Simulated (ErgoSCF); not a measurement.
**UHFLYP/MIDI run of C2H2O (SMILES [CH]C=O)**

What is the energy change on altering one bond length of C2H2O at UHFLYP/MIDI? 

Program for the calculation: ErgoSCF 3.8.

9 further runs of the same task are left out: 2 that didn't finish, 7 set aside as unsound or not needed.

## (1) The system as given

C2H2O: 5 atoms, total charge 0, spin state triplet. SMILES: `[CH]C=O`. The shape is that of a GFN2-xTB optimisation.

Bond lengths: C1–C2 1.395 Å, C2–O3 1.233 Å, C1–H4 1.077 Å, C2–H5 1.093 Å. Angles: C1–C2–O3 116.7°, C1–C2–H5 120.5°, O3–C2–H5 122.8°, C2–C1–H4 124.9°.

## (2) The energy at UHFLYP/MIDI

Input file input.xyz:

```xyz
5
C2H2O
C     -0.278480    -0.846830     0.351420
C      0.359550     0.352180     0.034740
O     -0.176840     1.055050    -0.824630
H     -1.192930    -1.196650    -0.097920
H      1.288690     0.636240     0.536390
```

Input file input.ego:

```
set_nthreads(1)
molecule "input.xyz"
tmpdir = "."
basis = "MIDI"
scf.max_number_of_iterations = 100
spin_polarization = 2
scf.output_mulliken_pop = 1
scf.convergence_threshold = 1e-06
run "Combine hf=1 lyp=1"
```

Started as:

```console
$ ergo input.ego
```

Standard output:

```text
[...]
INDF Weighted mixed functional:
[...]
INSC Energy   1 =        -90.80376284006
[...]
INDE PURIFICATION CONVERGED after 28 iterations
[...]
INDE PURIFICATION CONVERGED after 40 iterations
[...]
INDE PURIFICATION CONVERGED after 25 iterations
[...]
INDE E(LUMO) - E(HOMO) <=          0.59973468140 =         16.31961213869 eV
[...]
INSC Energy  20 =       -151.46683661921  ( diff     -0.000000000071680 )
[...]
RESC CONVERGED after  20 iterations.
RESC FINAL ENERGY:       -151.46683661921
RESC FINAL <S2> =          2.16610329353
[...]
INSC SCF: dipole_moment_x [atomic units] =       0.19616453
INSC SCF: dipole_moment_y [atomic units] =      -0.51676309
INSC SCF: dipole_moment_z [atomic units] =       0.48449392
[...]
```

Run time: 9 s. Hardware: 1 thread of Intel Xeon at 2.50GHz (Skylake/Cascade Lake), shared host.

## (3) The distorted shape

Input file geom.xyz:

```xyz
5

C     -0.371394    -0.875236     0.301255
C      0.266636     0.323774    -0.015425
O     -0.269754     1.026644    -0.874795
H     -1.285844    -1.225056    -0.148085
H      1.288690     0.636240     0.536390
```

Input file ergo.in:

```
# single point, C2H2O
set_nthreads("env")
molecule "geom.xyz"
tmpdir = "."
scf.max_number_of_iterations = 100
scf.output_mulliken_pop = 1
scf.convergence_threshold = 1e-06
basis = "MIDI"
spin_polarization = 2
charge = 0
run "Combine hf=1 lyp=1"
```

Started as:

```console
$ ergo < ergo.in
```

Standard output:

```text
[...]
INDF Weighted mixed functional:
[...]
INSC Energy   1 =        -90.69328205667
[...]
INDE PURIFICATION CONVERGED after 28 iterations
[...]
INDE PURIFICATION CONVERGED after 40 iterations
[...]
INDE PURIFICATION CONVERGED after 25 iterations
[...]
INDE E(LUMO) - E(HOMO) <=          0.59383569394 =         16.15909251176 eV
[...]
INSC Energy  20 =       -151.45714841006  ( diff     -0.000000000131450 )
[...]
RESC CONVERGED after  20 iterations.
RESC FINAL ENERGY:       -151.45714841006
RESC FINAL <S2> =          2.16524324576
[...]
INSC SCF: dipole_moment_x [atomic units] =       0.17218496
INSC SCF: dipole_moment_y [atomic units] =      -0.52949516
INSC SCF: dipole_moment_z [atomic units] =       0.47511736
[...]
```

It took 9.3 s on 1 thread of Intel Xeon at 2.50GHz (Skylake/Cascade Lake), shared host.

## (4) Summary of results

Level: UHFLYP/MIDI.

```
                                                         quantity          value
                                        first shape: total energy  -151.46684 Eh
                                       first shape: dipole moment         1.87 D
                                                first shape: ⟨S²⟩          2.166
                                    distorted shape: total energy  -151.45715 Eh
                                   distorted shape: dipole moment         1.86 D
                                            distorted shape: ⟨S²⟩          2.165
energy change with the C2–H5 bond stretched from 1.093 to 1.203 Å       0.264 eV
```

What this shows: With the C2–H5 bond stretched from 1.093 to 1.203 Å the energy rises by 0.26 eV (25.4 kJ/mol). The first shape isn't relaxed at this level, so the change isn't measured from a minimum. ⟨S²⟩ (first shape) is 2.17 where a pure triplet has 2.00: the reference is spin-contaminated. Mulliken charges (first shape) run from -0.42 on O3 to +0.25 on H4. ⟨S²⟩ (distorted shape) is 2.17 where a pure triplet has 2.00: the reference is spin-contaminated.
